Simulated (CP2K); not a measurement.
# PM6 run of B2H2O (SMILES B1BO1)

Aim: the vertical electron affinity of B2H2O at PM6, from 2 runs. 

The results are computed with CP2K 2026.2.

4 further runs of the same task are left out: 1 that didn't finish, 3 set aside as unsound or not needed.

## (1) The molecule

The species is B2H2O (5 atoms), meant as a singlet with charge 0. SMILES: `B1BO1`. The shape is that of a GFN2-xTB optimisation.

Bond lengths: B1–B2 1.534 Å, B1–O3 1.374 Å, B2–O3 1.375 Å, B1–H4 1.158 Å, B2–H5 1.158 Å. Angles: B1–B2–O3 56.1°, B2–B1–O3 56.1°, B1–O3–B2 67.8°, B1–B2–H5 176.0°, O3–B2–H5 127.9°, B2–B1–H4 175.9°, O3–B1–H4 128.0°.

## (2) A single-point energy at PM6

molecule.xyz

```xyz
5

B     -0.692620    -0.142080    -0.355400
B      0.610460     0.475000     0.167750
O      0.198480    -0.804800     0.453860
H     -1.691510    -0.536390    -0.788140
H      1.575180     1.008270     0.521930
```

mol.inp

```
&GLOBAL
    PROJECT mol
    RUN_TYPE ENERGY
    PRINT_LEVEL MEDIUM
&END GLOBAL

&FORCE_EVAL
    METHOD QUICKSTEP
    &DFT
        &QS
            METHOD PM6
            EPS_DEFAULT 1.0E-10
            &SE
                &COULOMB
                    CUTOFF [angstrom] 50
                    RC_RANGE [angstrom] 0
                &END COULOMB
                &EXCHANGE
                    CUTOFF [angstrom] 50
                    RC_RANGE [angstrom] 0
                &END EXCHANGE
            &END SE
        &END QS
        &POISSON
            PERIODIC NONE
            POISSON_SOLVER ANALYTIC
        &END POISSON
        &SCF
            SCF_GUESS ATOMIC
            EPS_SCF 1.0E-07
            MAX_SCF 100
            ADDED_MOS 4
            &DIAGONALIZATION
                ALGORITHM STANDARD
            &END DIAGONALIZATION
            &MIXING
                METHOD DIRECT_P_MIXING
                ALPHA 0.4
            &END MIXING
        &END SCF
        &PRINT
            &MOMENTS
                PERIODIC F
                REFERENCE COM
                MAX_MOMENT 1
            &END MOMENTS
            &MO ON
                ENERGIES T
                OCCUPATION_NUMBERS T
                NDIGITS 6
                &EACH
                    QS_SCF 0
                &END EACH
                ADD_LAST NUMERIC
            &END MO
            &HIRSHFELD OFF
            &END HIRSHFELD
        &END PRINT
    &END DFT
    &SUBSYS
        &CELL
            ABC 19.3 17.8 17.3
            PERIODIC NONE
        &END CELL
        &TOPOLOGY
            COORD_FILE_NAME molecule.xyz
            COORD_FILE_FORMAT XYZ
            &CENTER_COORDINATES
            &END CENTER_COORDINATES
        &END TOPOLOGY
    &END SUBSYS
&END FORCE_EVAL
```

Command:

```console
$ OMP_NUM_THREADS=1 cp2k.psmp mol.inp > mol.out
```

Log:

```text
CP2K| version string:                                       CP2K version 2026.2
 CP2K| Input file name                                                   mol.inp

 GLOBAL| Basis set file name                                           BASIS_SET
 GLOBAL| Potential file name                                           POTENTIAL
 GLOBAL| Coordinate file name                                       molecule.xyz
 GLOBAL| Method name                                                        CP2K
 GLOBAL| Project name                                                        mol
 GLOBAL| Run type                                                         ENERGY
 GLOBAL| FFT library                                                       FFTW3
 GLOBAL| Diagonalization library                                       ScaLAPACK
 GLOBAL| Global print level                                               MEDIUM
 GLOBAL| Total number of message passing processes                             1
 GLOBAL| Number of threads for this process                                    1
 GLOBAL| CPU model name                                                  UNKNOWN

 CELL| Volume [angstrom^3]:                                          5943.242000
 CELL| Vector a [angstrom]:      19.300     0.000     0.000   |a| =    19.300000
 CELL| Vector b [angstrom]:       0.000    17.800     0.000   |b| =    17.800000
 CELL| Vector c [angstrom]:       0.000     0.000    17.300   |c| =    17.300000
 CELL| Angle (b,c), alpha [degree]:                                    90.000000
 CELL| Angle (a,c), beta  [degree]:                                    90.000000
 CELL| Angle (a,b), gamma [degree]:                                    90.000000
 CELL| Numerically orthorhombic:                                             YES
 CELL| Periodicity                                                          NONE

 GENERATE|  Preliminary Number of Bonds generated:                             0
 GENERATE|  Achieved consistency in connectivity generation.

                                   2008 - 2015

 SEMIEMPIRICAL|                             Coulomb Integral cutoff/taper values
 SEMIEMPIRICAL| Cutoff [a.u.]                                             94.486
 SEMIEMPIRICAL| Taper  [a.u.]                                             94.486
 SEMIEMPIRICAL| Range  [a.u.]                                              0.000

 SEMIEMPIRICAL|                            Exchange Integral cutoff/taper values
 SEMIEMPIRICAL| Cutoff [a.u.]                                             94.486
 SEMIEMPIRICAL| Taper  [a.u.]                                             94.486
 SEMIEMPIRICAL| Range  [a.u.]                                              0.000

 ATOMIC KIND INFORMATION

  1. Atomic kind: B                                     Number of atoms:       2

     Orbital Basis Set                                              Boron_STO-6G

       Number of orbital shell sets:                                           2
       Number of orbital shells:                                               2
       Number of primitive Cartesian functions:                               12
       Number of Cartesian basis functions:                                    4
       Number of spherical basis functions:                                    4
       Norm type:                                                              2

     AE Potential information for                                          Boron
       Gaussian exponent of the core charge distribution:               2.974420
       Electronic configuration (s p d ...):                       2   1   0   0

  2. Atomic kind: O                                     Number of atoms:       1

     Orbital Basis Set                                             Oxygen_STO-6G

       Number of orbital shell sets:                                           2
       Number of orbital shells:                                               2
       Number of primitive Cartesian functions:                               12
       Number of Cartesian basis functions:                                    4
       Number of spherical basis functions:                                    4
       Norm type:                                                              2

     AE Potential information for                                         Oxygen
       Gaussian exponent of the core charge distribution:               3.753049
       Electronic configuration (s p d ...):                       2   4   0   0

  3. Atomic kind: H                                     Number of atoms:       2

     Orbital Basis Set                                           Hydrogen_STO-6G

       Number of orbital shell sets:                                           1
       Number of orbital shells:                                               1
       Number of primitive Cartesian functions:                                6
       Number of Cartesian basis functions:                                    1
       Number of spherical basis functions:                                    1
       Norm type:                                                              2

     AE Potential information for                                       Hydrogen
       Gaussian exponent of the core charge distribution:              12.500000
       Electronic configuration (s p d ...):                       1   0   0   0

 MOLECULE KIND INFORMATION

 All atoms are their own molecule, skipping detailed information

 TOTAL NUMBERS AND MAXIMUM NUMBERS

  Total number of            - Atomic kinds:                                   3
                             - Atoms:                                          5
                             - Shell sets:                                     8
                             - Shells:                                         8
                             - Primitive Cartesian functions:                 48
                             - Cartesian basis functions:                     14
                             - Spherical basis functions:                     14

  Maximum angular momentum of the orbital basis functions:                     1

 MODULE QUICKSTEP: ATOMIC COORDINATES IN ANGSTROM

   Atom Kind Element         X             Y             Z       Z(eff)     Mass
      1    1 B     5      9.015545      8.656185      8.427705   3.0000  10.8110
      2    1 B     5     10.318625      9.273265      8.950855   3.0000  10.8110
      3    2 O     8      9.906645      7.993465      9.236965   6.0000  15.9994
      4    3 H     1      8.016655      8.261875      7.994965   1.0000   1.0079
      5    3 H     1     11.283345      9.806535      9.305035   1.0000   1.0079

 SCF PARAMETERS         Density guess:                                    ATOMIC
                        --------------------------------------------------------
                        max_scf:                                             100
                        max_scf_history:                                       0
                        max_diis:                                              4
                        --------------------------------------------------------
                        eps_scf:                                        1.00E-07
                        eps_scf_history:                                0.00E+00
                        eps_diis:                                       1.00E-01
                        eps_eigval:                                     1.00E-05
                        --------------------------------------------------------
                        level_shift [a.u.]:                             0.000000
                        added MOs                                         4    0
                        --------------------------------------------------------
                        Mixing method:                           DIRECT_P_MIXING
                        --------------------------------------------------------
                        No outer SCF

 PW_GRID| Information for grid number                                          1
 PW_GRID| Cutoff [a.u.]                                                      1.0
 PW_GRID| spherical cutoff:                                                   NO
 PW_GRID|   Bounds   1             -9       8                Points:          18
 PW_GRID|   Bounds   2             -7       7                Points:          15
 PW_GRID|   Bounds   3             -7       7                Points:          15
 PW_GRID| Volume element (a.u.^3)   9.903         Volume (a.u.^3)     40106.9855
 PW_GRID| Grid span                                                    FULLSPACE

 POISSON| Solver                                                        ANALYTIC
 POISSON| Periodicity                                                       NONE

 Extrapolation method: initial_guess

 Number of electrons:                                                         14
 Number of occupied orbitals:                                                  7
 Number of molecular orbitals:                                                11

 Number of orbital functions:                                                 14
 Number of independent orbital functions:                                     14

 SCF WAVEFUNCTION OPTIMIZATION

  Step     Update method      Time    Convergence         Total energy    Change
  ------------------------------------------------------------------------------
     1 P_Mix/Diag. 0.40E+00    0.0     0.66279755       -12.4100408732 -1.24E+01
     2 P_Mix/Diag. 0.40E+00    0.0     0.39418142       -13.5161194463 -1.11E+00
     3 P_Mix/Diag. 0.40E+00    0.0     0.23487118       -14.3107483464 -7.95E-01
     4 P_Mix/Diag. 0.40E+00    0.0     0.14115335       -14.8400958865 -5.29E-01
     5 P_Mix/Diag. 0.40E+00    0.0     0.09531484       -15.1788301304 -3.39E-01
     6 DIIS/Diag.  0.76E-02    0.0     0.10168085       -15.3907065997 -2.12E-01
     7 P_Mix/Diag. 0.40E+00    0.0     0.00254019       -15.7258998627 -3.35E-01
     8 DIIS/Diag.  0.23E-03    0.0     0.00189988       -15.7259076384 -7.78E-06
     9 DIIS/Diag.  0.41E-03    0.0     0.00027039       -15.7259245062 -1.69E-05
    10 DIIS/Diag.  0.52E-03    0.0     0.00066957       -15.7259232290  1.28E-06
    11 DIIS/Diag.  0.43E-03    0.0     0.00067244       -15.7259245286 -1.30E-06
    12 DIIS/Diag.  0.66E-03    0.0     0.00217566       -15.7259213938  3.13E-06
    13 DIIS/Diag.  0.65E-05    0.0     0.00001341       -15.7259268156 -5.42E-06
    14 DIIS/Diag.  0.19E-05    0.0     0.00000503       -15.7259268162 -5.82E-10
    15 DIIS/Diag.  0.22E-06    0.0     0.00000096       -15.7259268162 -5.70E-11
    16 DIIS/Diag.  0.14E-06    0.0     0.00000028       -15.7259268162 -1.25E-12
    17 DIIS/Diag.  0.12E-06    0.0     0.00000012       -15.7259268162 -2.88E-13
    18 DIIS/Diag.  0.10E-06    0.0     0.00000006       -15.7259268162 -1.03E-13

  *** SCF run converged in    18 steps ***

  Core-core repulsion energy [eV]:                            481.06988094182611
  Core Hamiltonian energy [eV]:                              -687.83479698065923
  Two-electron integral energy [eV]:                         -442.31863011515122
  Electronic energy [eV]:                                    -908.99411203823479

  Total energy [eV]:                                         -427.92423109640873

  Atomic reference energy [eV]:                               427.56495419802491
  Heat of formation [kcal/mol]:                                -8.28512275650530

 MO| EIGENVALUES AND OCCUPATION NUMBERS
 MO|
 MO|  Index      Eigenvalue [a.u.]        Eigenvalue [eV]             Occupation
 MO|      1              -1.187472             -32.312748               2.000000
 MO|      2              -0.676782             -18.416188               2.000000
 MO|      3              -0.659372             -17.942414               2.000000
 MO|      4              -0.543004             -14.775877               2.000000
 MO|      5              -0.516658             -14.058970               2.000000
 MO|      6              -0.489500             -13.319969               2.000000
 MO|      7              -0.343374              -9.343676               2.000000
 MO|      8              -0.004282              -0.116532               0.000000
 MO|      9               0.010573               0.287717               0.000000
 MO|     10               0.019676               0.535422               0.000000
 MO|     11               0.094387               2.568397               0.000000
 MO| Sum:                                                              14.000000
 MO| E(Fermi):           -0.343374 a.u.         -9.343676 eV
 MO| Band gap:            0.339091 a.u.          9.227144 eV

 POPULATION ANALYSIS

  # Atom   Element   Kind        Atomic population                    Net charge
       1      B         1                 2.924705                      0.075295
       2      B         1                 2.924826                      0.075174
       3      O         2                 6.358135                     -0.358135
       4      H         3                 0.896152                      0.103848
       5      H         3                 0.896182                      0.103818
 # Total charge                          14.000000                     -0.000000

 SE_DIPOLE| Dipole type                                             non-periodic
 SE_DIPOLE| Moment [a.u.]           0.05307913      -0.21552444       0.12145871
 SE_DIPOLE| Moment [Debye]          0.13491369      -0.54780844       0.30871722
 SE_DIPOLE| Derivative [a.u.]       0.00000000       0.00000000       0.00000000

 ENERGY| Total FORCE_EVAL ( QS ) energy [hartree]            -15.725926816224927

 MEMORY| Estimated peak process memory [MiB]                                 138

 -------------------------------------------------------------------------------
 ----                             MULTIGRID INFO                            ----
 -------------------------------------------------------------------------------
 total grid count     :           930              cutoff [a.u.]            1.00

 -------------------------------------------------------------------------------
 -                                                                             -
 -                                T I M I N G                                  -
 -                                                                             -
 -------------------------------------------------------------------------------
 SUBROUTINE                       CALLS  ASD         SELF TIME        TOTAL TIME
                                MAXIMUM       AVERAGE  MAXIMUM  AVERAGE  MAXIMUM
 CP2K                                 1  1.0    0.002    0.002    0.022    0.022
 qs_energies                          1  2.0    0.000    0.000    0.016    0.016
 scf_env_do_scf                       1  3.0    0.000    0.000    0.015    0.015
 scf_env_do_scf_inner_loop           18  4.0    0.000    0.000    0.015    0.015
 qs_scf_new_mos                      18  5.0    0.000    0.000    0.011    0.011
 calculate_dm_sparse                 18  6.0    0.000    0.000    0.007    0.007
 cp_dbcsr_plus_fm_fm_t               18  7.0    0.000    0.000    0.007    0.007
 dbcsr_multiply_generic              18  8.0    0.000    0.000    0.005    0.005
 qs_ks_update_qs_env                 18  5.0    0.000    0.000    0.003    0.003
 rebuild_ks_matrix                   18  6.0    0.000    0.000    0.003    0.003
 make_m2s                            36  9.0    0.000    0.000    0.003    0.003
 build_se_fock_matrix                18  7.0    0.000    0.000    0.003    0.003
 build_fock_matrix_coulomb           18  8.0    0.000    0.000    0.002    0.002
 qs_init_subsys                       1  2.0    0.000    0.000    0.002    0.002
 dbcsr_finalize                     319 10.2    0.001    0.001    0.002    0.002
 -------------------------------------------------------------------------------

 -------------------------------------------------------------------------------
```

It took 0.2 s on 1 thread of Arm Neoverse V2, shared host.

[end of part 1 of 2]
